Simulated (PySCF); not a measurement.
# C4H5N (3-butenenitrile): levels of theory compared

Aim: a comparison of 6 runs (HF/3-21G, CAM-B3LYP/def2-SVP, M06-2X/def2-SVP, TPSS/def2-SVP, wB97M-V/def2-SVP, SCS-MP2/def2-SVP) of C4H5N (3-butenenitrile). 

Program for the calculation: PySCF 2.14.0.

1 further run of the same task is left out (set aside as unsound or not needed).

## (1) The molecule

C4H5N has 10 atoms, charge 0, and is taken as a singlet. As SMILES, `C=CCC#N`. The C1–H6 distance was set to 1.411 Å, away from the relaxed value.

Bond lengths: C1–C2 1.322 Å, C2–C3 1.502 Å, C3–C4 1.453 Å, C4–N5 1.149 Å, C1–H7 1.083 Å, C2–H8 1.086 Å, C3–H9 1.096 Å, C3–H10 1.096 Å. Some angles: C1–C2–C3 125.6°, C2–C3–C4 113.9°, C3–C4–N5 179.2°, C1–C2–H8 120.3°, C3–C2–H8 114.1°, C2–C1–H7 120.8°, C2–C3–H9 110.1°, C2–C3–H10 110.1°, C4–C3–H9 108.3°, C4–C3–H10 108.3°. A long bond or contact: C1–H6 1.411 Å.

## (2) A single-point energy at HF/3-21G (run 1)

File mol.xyz:

```xyz
10

C     -1.145071    -0.931794    -0.510838
C     -0.346771    -0.980194     0.542262
C      0.704229     0.035206     0.890062
C      0.796329     1.133706    -0.056538
N      0.858629     1.995406    -0.814138
H     -1.078900     0.123300    -1.444900
H     -1.878271    -1.708994    -0.687238
H     -0.418271    -1.804694     1.246062
H      0.509129     0.453506     1.884162
H      1.686729    -0.446294     0.954362
```

File job.py:

```python
from pyscf import gto

molecule = gto.M(
    atom='mol.xyz',
    max_memory=1860,
    basis='3-21g',
    verbose=3,
    charge=0,
)

mf = molecule.RHF()
mf.conv_tol = 1e-10
mf.kernel()
if not mf.converged:
    mf = mf.newton().run(mf.mo_coeff, mf.mo_occ)

energy = mf.e_tot
print('E(%s) = %.9f' % ('HF', energy))
```

On the command line:

```console
$ OMP_NUM_THREADS=1 python job.py
```

Log:

```text
converged SCF energy = -207.592632042956
E(HF) = -207.592632043
```

Wall time 1.1 s (1 thread of Intel Xeon at 2.70GHz, shared host); peak memory 0.12 GiB.

## (3) The energy at CAM-B3LYP/def2-SVP (run 2)

File input.xyz:

```xyz
10

C     -1.145071    -0.931794    -0.510838
C     -0.346771    -0.980194     0.542262
C      0.704229     0.035206     0.890062
C      0.796329     1.133706    -0.056538
N      0.858629     1.995406    -0.814138
H     -1.078900     0.123300    -1.444900
H     -1.878271    -1.708994    -0.687238
H     -0.418271    -1.804694     1.246062
H      0.509129     0.453506     1.884162
H      1.686729    -0.446294     0.954362
```

File job.py:

```python
from pyscf import gto, dft

mol = gto.Mole()
mol.atom = 'input.xyz'
mol.verbose = 3
mol.charge = 0
mol.basis = 'def2-svp'
mol.max_memory = 1860
mol.build()

ks = dft.RKS(mol)
ks.xc = 'cam-b3lyp'
ks.grids.level = 5
ks.conv_tol = 1e-10
ks.kernel()
if not ks.converged:
    ks = ks.newton().run(ks.mo_coeff, ks.mo_occ)

energy = ks.e_tot
print(f'total energy: {energy:.8f} hartree')
```

On the command line:

```console
$ OMP_NUM_THREADS=1 python job.py
```

Log:

```text
converged SCF energy = -209.829461868995
total energy: -209.82946187 hartree
```

Run time: 51 s. Hardware: 1 thread of Intel Xeon at 2.70GHz, shared host; peak memory 0.48 GiB.

Runs 3 to 5 aren't shown in full; the table further down has their settings and results.

## (4) A single-point energy at SCS-MP2/def2-SVP (run 6)

File calc.py:

```python
from pyscf import gto, mp

system = gto.Mole()
system.atom = '''
C   -1.145071  -0.931794  -0.510838
C   -0.346771  -0.980194   0.542262
C    0.704229   0.035206   0.890062
C    0.796329   1.133706  -0.056538
N    0.858629   1.995406  -0.814138
H   -1.078900   0.123300  -1.444900
H   -1.878271  -1.708994  -0.687238
H   -0.418271  -1.804694   1.246062
H    0.509129   0.453506   1.884162
H    1.686729  -0.446294   0.954362
'''
system.verbose = 4
system.charge = 0
system.basis = 'def2-svp'
system.max_memory = 1860
system.build()

mf = system.RHF()
mf.conv_tol = 1e-10
mf.kernel()
if not mf.converged:
    mf = mf.newton().run(mf.mo_coeff, mf.mo_occ)

pt = mp.MP2(mf, frozen=5).run()
e_tot = mf.e_tot + 1.2 * pt.e_corr_os + pt.e_corr_ss / 3
print(f'total energy: {e_tot:.8f} hartree')
```

On the command line:

```console
$ OMP_NUM_THREADS=1 python calc.py
```

Log:

```text
PySCF version 2.14.0

[... 68 lines left out ...]
converged SCF energy = -208.599959273788
[... 1 line left out ...]
******** <class 'pyscf.mp.mp2.RMP2'> ********
nocc = 13, nmo = 90
frozen orbitals 5
E(RMP2) = -209.285707200956  E_corr = -0.685747927168129
E(SCS-RMP2) = -209.276585853598  E_corr = -0.676626579810144
E_corr(same-spin) = -0.16877415322109
E_corr(oppo-spin) = -0.516973773947039
total energy: -209.27658585 hartree
```

It took 3.3 s on 1 thread of Intel Xeon at 2.70GHz, shared host; peak memory 0.24 GiB.

## (5) All runs side by side

| run | level | integration grid | nlc grid | energy (Eh) | dipole moment (D) of the reference | HOMO energy (eV) | LUMO energy (eV) | wall time |
| --- | --- | --- | --- | --- | --- | --- | --- | --- |
| 1 | HF/3-21G | – | – | -207.592632 | 3.91 | -10.54 | 4.57 | 1.1 s |
| 2 | CAM-B3LYP/def2-SVP | 5 | – | -209.829462 | 3.72 | -9.38 | 1.34 | 51 s |
| 3 | M06-2X/def2-SVP | 5 | – | -209.849891 | 3.70 | -9.27 | 1.05 | 48 s |
| 4 | TPSS/def2-SVP | 5 | – | -209.989886 | 3.70 | -6.90 | -0.80 | 50 s |
| 5 | wB97M-V/def2-SVP | 5 | 1 | -209.855756 | 3.69 | -10.33 | 2.32 | 2.7 min |
| 6 | SCS-MP2/def2-SVP | – | – | -209.276586 | 4.02 | -10.66 | 4.14 | 3.3 s |

## (6) Outcome

```
                                          quantity          value
                               run 6: total energy  -209.27659 Eh
       run 6: dipole moment (Hartree–Fock density)         4.02 D
        run 6: HOMO energy (Hartree–Fock orbitals)      -10.66 eV
        run 6: LUMO energy (Hartree–Fock orbitals)        4.14 eV
      run 6: HOMO–LUMO gap (Hartree–Fock orbitals)       14.81 eV
run 6: correlation energy (5 core orbitals frozen)     -676.6 mEh
```

What this shows: Over runs 1, 2, 3, 4, 5 the dipole moment (its size) runs from 3.69 D (wB97M-V/def2-SVP) to 3.91 D (HF/3-21G). The two ends differ in method and basis. Over runs 1, 2, 3, 4, 5 the HOMO–LUMO gap runs from 6.10 eV (TPSS/def2-SVP) to 15.11 eV (HF/3-21G). Totals of different functionals can't be ranked against each other. All runs together took 5.2 min, the longest 2.7 min.
